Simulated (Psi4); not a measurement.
# SiHCl (SMILES [SiH]Cl): CCSD/cc-pVTZ

Aim: the energy change on altering one bond length of SiHCl at CCSD/cc-pVTZ, from 2 runs. 

The calculation is run with Psi4 1.11.

5 further runs of the same task are left out: 3 that didn't finish, 2 set aside as unsound or not needed.

## (1) The system as given

SiHCl has 3 atoms, charge 0, and is taken as a singlet. SMILES: `[SiH]Cl`. Geometry: relaxed at PBE0-D4/def2-TZVP.

Bond lengths: Si1–Cl2 2.077 Å, Si1–H3 1.529 Å. Angles: Cl2–Si1–H3 94.7°.

## (2) A single-point energy at CCSD/cc-pVTZ

File clhsi.in:

```
memory 2200 mb

molecule system {
  Si
  Cl 1 r2
  H 1 r3 2 a3

  r2 = 2.077189
  r3 = 1.52916
  a3 = 94.70332
  units angstrom
  symmetry c1
  no_reorient
  no_com
}

set basis cc-pVTZ
set puream true
set e_convergence 1e-09
set d_convergence 1e-08
set scf_type pk
set num_frozen_docc 10

result, w = energy('ccsd', return_wfn=True)
```

Run with:

```bash
$ psi4 -i clhsi.in -o clhsi.out -n 1
```

clhsi.out:

```text
[...]
  Running in c1 symmetry.
[...]
  Nuclear repulsion =   68.835528784326954
[...]
  Multiplicity = 1
[...]
  Nalpha       = 16
  Nbeta        = 16
[...]
    Number of basis functions: 82
[...]
   @RHF iter   1:  -749.02609986914933   -5.00500e-01   2.00139e-03 DIIS/ADIIS
[...]
   @RHF iter  10:  -749.04104233404325   -3.81988e-11   9.81629e-09 DIIS
[...]
    Orbital Energies [Eh]
    ---------------------
    Doubly Occupied:
       1A   -104.831727     2A    -68.841709     3A    -10.558397
       4A     -8.024655     5A     -8.023891     6A     -8.023458
       7A     -6.183786     8A     -4.285576     9A     -4.285163
      10A     -4.283762    11A     -1.097498    12A     -0.672882
      13A     -0.520512    14A     -0.479794    15A     -0.472788
      16A     -0.348676
[...]
  @RHF Final Energy:  -749.04104233404325
   => Energetics <=
    Nuclear Repulsion Energy =             68.8355287843269537
    One-Electron Energy =               -1173.8845961489744241
    Two-Electron Energy =                 356.0080250306043013
    Total Energy =                       -749.0410423340431407
[...]
 Multipole Moments:
 ------------------------------------------------------------------------------------
     Multipole            Electronic (a.u.)      Nuclear  (a.u.)        Total (a.u.)
 ------------------------------------------------------------------------------------
 L = 1.  Multiply by 2.5417464519 to convert [e a0] to [Debye]
 Dipole X            :          1.2959840           -1.4276608           -0.1316767
 Dipole Y            :         -1.5927744            2.0687757            0.4760013
 Dipole Z            :         -0.0000000            0.0000000           -0.0000000
 Magnitude           :                                                    0.4938785
[...]
      * MP2 total energy                      = -749.329593850743890
[...]
      * CCSD total energy                     = -749.363213600906079
[...]
```

Wall time 2.1 min (1 thread of Intel Xeon at 2.50GHz (Skylake/Cascade Lake), shared host); peak memory 0.5 GiB.

## (3) The distorted shape, same level

File clhsi.xyz:

```xyz
3
ClHSi
Si    -1.095375     0.636410    -0.524930
Cl     1.275420     0.352820     0.736230
H     -1.274205    -0.858350    -0.793340
```

File run.py:

```python
import psi4

psi4.set_memory(2200000000)
psi4.set_num_threads(1)
psi4.core.set_output_file('clhsi.out', False)

with open('clhsi.xyz') as f:
    atoms = ''.join(f.readlines()[2:])
mol = psi4.geometry('0 1\n' + atoms + 'symmetry c1')

psi4.set_options({
    'puream': True,
    'e_convergence': 1e-09,
    'd_convergence': 1e-08,
    'scf_type': 'pk',
    'num_frozen_docc': 10,
})

result, w = psi4.energy("ccsd/cc-pVTZ", return_wfn=True)
print(f'total energy {result:.8f} hartree = {result * 27.211386:.5f} eV')
```

Run with:

```bash
$ python run.py
```

clhsi.out:

```text
[...]
  Running in c1 symmetry.
[...]
  Nuclear repulsion =   54.287710093059282
[...]
  Multiplicity = 1
[...]
  Nalpha       = 16
  Nbeta        = 16
[...]
    Number of basis functions: 82
[...]
   @RHF iter   1:  -748.94498066555991   -8.36210e-01   3.11509e-03 ADIIS/DIIS
[...]
   @RHF iter  12:  -748.99098046777249   -4.20641e-12   4.01019e-09 DIIS
[...]
    Orbital Energies [Eh]
    ---------------------
    Doubly Occupied:
       1A   -104.775047     2A    -68.908585     3A    -10.497784
       4A     -7.963920     5A     -7.963221     6A     -7.963056
       7A     -6.246335     8A     -4.346927     9A     -4.345774
      10A     -4.345152    11A     -0.997955    12A     -0.688001
      13A     -0.457802    14A     -0.407617    15A     -0.404921
      16A     -0.383233
[...]
  @RHF Final Energy:  -748.99098046777249
   => Energetics <=
    Nuclear Repulsion Energy =             54.2877100930592817
    One-Electron Energy =               -1145.1667231292774431
    Two-Electron Energy =                 341.8880325684456238
    Total Energy =                       -748.9909804677724878
[...]
 Multipole Moments:
 ------------------------------------------------------------------------------------
     Multipole            Electronic (a.u.)      Nuclear  (a.u.)        Total (a.u.)
 ------------------------------------------------------------------------------------
 L = 1.  Multiply by 2.5417464519 to convert [e a0] to [Debye]
 Dipole X            :          0.5856174           -2.7899898           -2.2043724
 Dipole Y            :          1.1920026           -1.1395461            0.0524565
 Dipole Z            :          0.0000000           -0.0000000            0.0000000
 Magnitude           :                                                    2.2049965
[...]
      * MP2 total energy                      = -749.276808792840143
[...]
      * CCSD total energy                     = -749.312253062741206
```

On the terminal:

```text
total energy -749.31225306 hartree = -20389.82495 eV
```

Run time: 1.9 min. Hardware: 1 thread of Intel Xeon at 2.50GHz (Skylake/Cascade Lake), shared host; peak memory 0.5 GiB.

## (4) Results

Level: CCSD/cc-pVTZ, 10 core orbitals frozen.

| quantity | value |
| --- | --- |
| first shape: total energy | -749.36321 Eh |
| first shape: HOMO energy (Hartree–Fock orbitals) | -9.49 eV |
| first shape: LUMO energy (Hartree–Fock orbitals) | 0.26 eV |
| first shape: HOMO–LUMO gap (Hartree–Fock orbitals) | 9.75 eV |
| first shape: correlation energy (10 core orbitals frozen) | -322.2 mEh |
| first shape: T1 diagnostic | 0.013 |
| distorted shape: total energy | -749.31225 Eh |
| distorted shape: HOMO energy (Hartree–Fock orbitals) | -10.43 eV |
| distorted shape: LUMO energy (Hartree–Fock orbitals) | -0.92 eV |
| distorted shape: HOMO–LUMO gap (Hartree–Fock orbitals) | 9.51 eV |
| distorted shape: correlation energy (10 core orbitals frozen) | -321.3 mEh |
| distorted shape: T1 diagnostic | 0.020 |
| energy change with the Si1–Cl2 bond stretched from 2.077 to 2.700 Å | 1.387 eV |

With the Si1–Cl2 bond stretched from 2.077 to 2.700 Å the energy rises by 1.39 eV (134 kJ/mol). The first shape isn't relaxed at this level, so the change isn't measured from a minimum.
